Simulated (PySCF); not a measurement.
# doublet BPH5 at 6 levels

Wanted: a comparison of 6 runs (UB3LYP/STO-3G, UPBE0/STO-3G, USVWN5/STO-3G, NEVPT2(3,3)/STO-3G, ROCCSD(T)/STO-3G, FCI/STO-3G) of doublet BPH5. 

The results are computed with PySCF 2.14.0.

2 further runs of the same task are left out: 2 set aside as unsound or not needed.

**1. The molecule**

BPH5: 7 atoms, total charge 0, spin state doublet. As SMILES of the parent species, `[BH3-]P`. Geometry: relaxed at GFN2-xTB. That shape belongs to the parent species and isn't relaxed for this state.

Bond lengths: B1–P2 1.992 Å, B1–H3 1.212 Å, B1–H4 1.212 Å, B1–H5 1.210 Å, P2–H6 1.385 Å, P2–H7 1.385 Å. Angles: B1–P2–H6 99.5°, B1–P2–H7 99.7°, P2–B1–H3 106.1°, P2–B1–H4 106.1°, P2–B1–H5 108.9°, H6–P2–H7 90.6°, H3–B1–H4 110.9°, H3–B1–H5 112.3°, H4–B1–H5 112.2°.

**2. A single-point energy at UB3LYP/STO-3G (run 1)**

input.py reads:

```python
from pyscf import gto, dft

system = gto.M(
    atom=[
    ('B', (-0.506120, -0.519900, -0.363840)),
    ('P', (0.697480, 0.300190, 0.995330)),
    ('H', (-1.584360, -0.644230, 0.174420)),
    ('H', (-0.027360, -1.601150, -0.627340)),
    ('H', (-0.557520, 0.205550, -1.330350)),
    ('H', (0.219110, 1.599520, 0.971100)),
    ('H', (1.758760, 0.660030, 0.180690)),
],
    verbose=4,
    spin=1,
    basis='sto-3g',
    max_memory=1860,
)

mf = dft.UKS(system)
mf.xc = 'b3lyp'
mf.grids.level = 5
mf.conv_tol = 1e-10
mf.kernel()
if not mf.converged:
    mf = mf.newton().run(mf.mo_coeff, mf.mo_occ)

e_final = mf.e_tot
print(f'total energy: {e_final:.8f} hartree')
```

Command:

```
OMP_NUM_THREADS=1 python input.py
```

Log:

```text
PySCF version 2.14.0

[... 101 lines left out ...]
converged SCF energy = -364.955444729562  <S^2> = 0.75197273  2S+1 = 2.0019718
total energy: -364.95544473 hartree
```

Run time: 5.4 s. Hardware: 1 thread of Arm Neoverse V2, shared host; peak memory 0.21 GiB.

**3. A single-point energy at UPBE0/STO-3G (run 2)**

job.py reads:

```python
from pyscf import gto, dft

molecule = gto.M(
    atom='''
B     -0.956428    -0.982469    -0.687558
P      1.318046     0.567277     1.880901
H     -2.994006    -1.217418     0.329606
H     -0.051703    -3.025735    -1.185501
H     -1.053560     0.388433    -2.513997
H      0.414058     3.022655     1.835113
H      3.323575     1.247276     0.341455
''',
    max_memory=1860,
    basis='sto-3g',
    spin=1,
    charge=0,
    unit='bohr',
    verbose=3,
)

ks = dft.UKS(molecule, xc='pbe0')
ks.grids.level = 5
ks.conv_tol = 1e-10
ks.kernel()
if not ks.converged:
    ks = ks.newton().run(ks.mo_coeff, ks.mo_occ)

e_final = ks.e_tot
print('E(%s) = %.9f' % ('PBE0', e_final))
```

Command:

```
OMP_NUM_THREADS=1 python job.py
```

Log:

```text
converged SCF energy = -364.776483642432  <S^2> = 0.7524109  2S+1 = 2.0024094
E(PBE0) = -364.776483642
```

It took 4.8 s on 1 thread of Arm Neoverse V2, shared host; peak memory 0.21 GiB.

Runs 3 to 5 aren't shown in full; the table further down has their settings and results.

**4. The energy at FCI/STO-3G (run 6)**

run.py reads:

```python
from pyscf import gto, scf, mcscf

mol = gto.M(
    atom='''
B       -0.506120      -0.519900      -0.363840
P        0.697480       0.300190       0.995330
H       -1.584360      -0.644230       0.174420
H       -0.027360      -1.601150      -0.627340
H       -0.557520       0.205550      -1.330350
H        0.219110       1.599520       0.971100
H        1.758760       0.660030       0.180690
''',
    spin=1,
    basis='sto-3g',
    verbose=3,
    charge=0,
    max_memory=1860,
)

mf = scf.ROHF(mol)
mf.conv_tol = 1e-10
mf.kernel()
if not mf.converged:
    mf = mf.newton().run(mf.mo_coeff, mf.mo_occ)

cas = mcscf.CASCI(mf, mf.mo_coeff.shape[-1] - 6, (mol.nelec[0] - 6, mol.nelec[1] - 6))  # full CI above the frozen core
cas.fix_spin_(ss=0.75)
cas.kernel()
e_final = cas.e_tot
print('Final energy', e_final)
```

Command:

```
OMP_NUM_THREADS=1 python run.py
```

Log:

```text
converged SCF energy = -364.106977069682
CASCI E = -364.218345204789  E(CI) = -29.8471400696217  S^2 = 0.7500000
Final energy -364.218345204789
```

Wall time 94 s (1 thread of Arm Neoverse V2, shared host); peak memory 0.76 GiB.

**5. Overview of the runs**

```tsv
run	level	integration grid	active selection	energy (Eh)	dipole moment (D) of the reference	⟨S²⟩	wall time
1	UB3LYP/STO-3G	5	–	-364.955445	4.45	0.752	5.4 s
2	UPBE0/STO-3G	5	–	-364.776484	4.55	0.752	4.8 s
3	USVWN5/STO-3G	5	–	-363.301549	4.13	0.751	2.8 s
4	NEVPT2(3,3)/STO-3G	–	mp2 natural orbitals	-364.190321	5.13	–	0.74 s
5	ROCCSD(T)/STO-3G	–	–	-364.218028	5.13	0.750	0.68 s
6	FCI/STO-3G	–	–	-364.218345	5.13	–	94 s
```

**6. Summary of results**

```
                                          quantity          value
                               run 6: total energy  -364.21835 Eh
       run 6: dipole moment (Hartree–Fock density)         5.13 D
run 6: correlation energy (6 core orbitals frozen)     -111.4 mEh
```

**Reading.** Against full CI in this basis: ROCCSD(T) +0.3 mEh. Over runs 1, 2, 3 the dipole moment (its size) runs from 4.13 D (USVWN5/STO-3G) to 4.55 D (UPBE0/STO-3G). Totals of different functionals can't be ranked against each other. In runs 1, 2, 3, 4, 5, 6 the basis is minimal, so the values are rough. All runs together took 1.8 min, the longest 94 s.
